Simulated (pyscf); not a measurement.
Routes from H₂N–SiH₂–Cl + ammonia (NH₃)

The steps listed break two bonds (row 1) or three (row 2) and form two. Each was searched with GFN2-xTB (tblite) first. PySCF, gas phase, ωB97X-D3(BJ)/def2-SVP geometries. Energies: ωB97M-D3(BJ)/def2-TZVP, kcal/mol, from the separated reactants, singlet surface; ΔG‡ with ideal gas, 1 atm, RRHO with modes under 100 cm⁻¹ raised to 100, one conformer, R ln 2 for chiral ones without a mode under 150 cm⁻¹.

| products | type | ΔE‡ | ΔE | ΔG‡ 298 K | ΔG‡ 900 K | ν‡ (cm⁻¹) |
|---|---|---|---|---|---|---|
| H₂N–SiH(NH₂)–Cl + H₂ | four-centre exchange | 34.2 | -12.0 | 43.7 | 66.3 | 1465i |
| NH₃ + :HSi–Cl [singlet] + NH₃ | multi-bond step | 43.8 | +60.3 | – | – | 765i |

A dash marks a saddle under its separated products, where this table gives no free-energy barrier. Row 2: On the reactant side the descent ends in a complex (not fully relaxed), 6.2 kcal/mol under the separated species and 50.7 kcal/mol under the saddle at ωB97X-D3(BJ)/def2-TZVP. On the product side the descent ends in an adduct with a N–Si contact, 42.1 kcal/mol under the separated species and 21.1 kcal/mol under the saddle at ωB97X-D3(BJ)/def2-TZVP. 

Plain bond fissions and candidates not yet searched are not listed, and one of them may be faster. Each barrier is that of the saddle found; lower ones may exist.
